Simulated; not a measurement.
Input (RI-MP2/def2-TZVPPD): A basis named .json is the Basis Set Exchange file of that set.

Input:
```yaml
crystal:
  periodic: [false, false, false]
  atoms:
    - {symbol: Si, position_ang: [-0.04116040, 0.00557533, -0.09268216]}
    - {symbol: H, position_ang: [0.36192716, 1.44513905, 0.31573958]}
    - {symbol: H, position_ang: [-1.19203177, 0.18280433, 0.92992068]}
    - {symbol: H, position_ang: [1.48015456, -0.22183166, -0.28114553]}
    - {symbol: H, position_ang: [-0.07380436, -1.48416638, 0.33303557]}
basis:
  gaussian:
    orbitals: def2-TZVPPD.json
    fitting: {mean_field: def2-universal-jkfit, correlation: def2-TZVPPD-RIFIT.json}
magnetization: {spin_polarized: true, initial_magnetization: 2}
correlation: {method: mp2, electrons: outside_noble_gas}
```

End of the output:

```
WARN dft: RAYON_NUM_THREADS=1 ignored (pool sized by the plan → 1); use --threads N
Functional definition: HF
integrals: 0.03 GiB planned
200 factors; integrals over basis functions are off by at most 1.2e0 eV
295 factors; integrals over basis functions are off by at most 7.1e-1 eV
mean field: 0.16 GiB planned
mean field evaluation 1: about -7920.0409 eV, gradient 7.7e0 eV
mean field evaluation 2: about -7920.6965 eV, gradient 3.0e0 eV
mean field evaluation 4: about -7920.8640 eV, gradient 4.7e-1 eV
mean field evaluation 8: about -7920.8695 eV, gradient 1.6e-6 eV
mean field -7920.86947076 eV, -291.0865840921 hartree, gradient 1.6e-6 eV, S^2 2.039338; 0 other end points of the search recorded, 0 dependent functions left out
5 core orbitals not correlated
reference -7920.86947076 eV, -291.0865840921 hartree; 5, 3 occupied and 106, 108 virtual orbitals, 295 factors
second order -3.80164214 eV of doubles, -0.00000000 eV of singles
Total energy: -7924.67111290 eV, -291.2262918641 hartree
```
